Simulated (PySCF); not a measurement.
These compounds are isomers of formula C$_{3}$H$_{5}$N$_{3}$.

A. SMILES Cn1cncn1
B. SMILES Cc1cnn[nH]1
C. `c1c(N)c[nH]n1`

Spectrum 1. ¹H NMR (400 MHz, computed): δ 10.27 (br s, 1H), 7.42 (q, J = 1.1 Hz, 1H), 2.38 (d, J = 1.1 Hz, 3H). ¹³C{¹H} NMR (computed): δ 135.6 (CH), 134.0 (C), 9.2 (CH3).

Spectrum 2. ¹H NMR (400 MHz, computed): δ 7.82 (s, 1H), 7.69 (s, 1H), 3.75 (s, 3H). ¹³C{¹H} NMR (computed): δ 157.0 (CH), 146.9 (CH), 35.9 (CH3).

Spectrum 3. ¹H NMR (400 MHz, computed): δ 8.46 (br s, 1H), 7.05 (s, 1H), 6.85 (s, 1H), 2.33 (br s, 2H). ¹³C{¹H} NMR (computed): δ 136.4 (C), 131.1 (CH), 113.2 (CH).

- σ from GIAO-PBE0/pcSseg-1
- geometry: PBE0-D3(BJ)/def2-SVP
- spin–spin couplings from B3LYP/pcJ-1 (spin–dipole term left out of most H,H and C,H couplings)
- run in PySCF 2.14
- one averaged value for each set of equivalent atoms, gas phase, single conformer, no relativistic terms

δ = σ(ref) − σ, references computed at the same level: ¹H (σ = 31.27 ppm), ¹³C (σ = 184.41 ppm) vs TMS. Multiplet labels drop J under 1 Hz and among equivalent protons, and merge close values. Unscaled 3J(H,H) run several per cent high. Shifts are as computed. Against solution values, carbons near 30 ppm lie about +2 ppm off and those near 130 ppm about +5 ppm (rms about the fit 1.9 ppm; single classes can miss by 10 ppm). Of 1328 compounds with measured shifts, 309 miss one by over three times the rms of a fit or turn the order of signals round; such compounds aren't used in these exercises. Signals without a measured value on file couldn't be tested in this way; 1H shifts scatter by 0.2 ppm about their fit, and single ones miss by 0.5 ppm. OH and NH positions are gas-phase values without hydrogen bonding to other molecules.

Problem. Match each spectrum to its structure.

Solution. 1–B, 2–A, 3–C.

- Spectrum 1 (B): 3 ¹³C signals; δC 9.2 is a methyl carbon on an aromatic ring; δH 10.27 is the hydrogen on a pyrrole-type ring nitrogen.
- Spectrum 2 (A): 3 ¹³C signals; δC 35.9 is a methyl carbon bonded to N; δH 7.82 is the hydrogen on an aromatic CH between two ring heteroatoms.
- Spectrum 3 (C): 3 ¹³C signals; δC 136.4 is an aromatic carbon bearing nitrogen; δC 113.2 is an aromatic CH next to a ring nitrogen.

Wall-clock times with 11 atoms in the input: PBE0/pcSseg-1 NMR shielding (3 runs), 9.2 to 14 s each; B3LYP/pcJ-1 indirect spin-spin coupling (3 runs), 30 to 33 s each. They ran on one thread of Arm Neoverse V1 (where recorded). Each time covers all that its run computed. Some hosts were shared, so the times are rough.
